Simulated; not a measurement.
A run for the program: R-wB97M-V/def2-TZVPPD on C3H6O (a complex). Files ending in .json are basis or fitting sets from the Basis Set Exchange.

Input:
```yaml
crystal:
  periodic: [false, false, false]
  atoms:
    - {symbol: C, position_ang: [-0.64136500, -0.46970023, 0.31486281]}
    - {symbol: C, position_ang: [0.20909778, 0.54510305, 0.24642289]}
    - {symbol: H, position_ang: [-0.35363594, -1.42338994, 0.74033070]}
    - {symbol: H, position_ang: [-1.65579124, -0.38897974, -0.05692089]}
    - {symbol: H, position_ang: [-0.07439980, 1.49796306, -0.18426060]}
    - {symbol: H, position_ang: [1.22466678, 0.46001702, 0.61344556]}
    - {symbol: C, position_ang: [-0.13199153, 0.18892862, 3.48338115]}
    - {symbol: O, position_ang: [0.76032497, -0.52531378, 3.84807152]}
    - {symbol: H, position_ang: [0.02507181, 1.26036483, 3.25606427]}
    - {symbol: H, position_ang: [-1.16766871, -0.17898070, 3.35553922]}
basis:
  gaussian:
    orbitals: def2-TZVPPD.json
hamiltonian:
  xc: {name: wB97M-V}
scf: {lower_state_search: off}
```

Output:

```
WARN dft: RAYON_NUM_THREADS=2 ignored (pool sized by the plan → 2); use --threads N
Functional definition: wB97M-V
these checks for a lower state are left out or cut short: stability, starts, cluster_reference, orbital_swaps, neighbouring_geometries, increment
integrals: 0.18 GiB planned
1060 factors; their error is unknown
integrals: 0.21 GiB planned
349 factors; integrals over basis functions are off by at most 3.0e-5 eV
mean field: 1.77 GiB planned
mean field evaluation 1: about -5248.9754 eV, gradient 5.1e1 eV
mean field evaluation 2: about -5248.6200 eV, gradient 5.7e1 eV
mean field evaluation 4: about -5254.0030 eV, gradient 1.9e0 eV
mean field evaluation 8: about -5254.0202 eV, gradient 8.5e-2 eV
mean field evaluation 16: about -5253.9986 eV, gradient 2.8e-5 eV
mean field -5253.99856420 eV, -193.0808859463 hartree, gradient 5.1e-6 eV, S^2 0.000000; 0 other end points of the search recorded, 0 dependent functions left out
reference -5253.99862625 eV, -193.0808882264 hartree; 16, 16 occupied and 237, 237 virtual orbitals, 1060 factors
Total energy: -5253.99862625 eV, -193.0808882264 hartree
Checks for a lower state left out: stability, starts, cluster_reference, orbital_swaps, neighbouring_geometries, increment
```

The calculation finished and met its thresholds.

Cost: roughly 10 core-seconds.
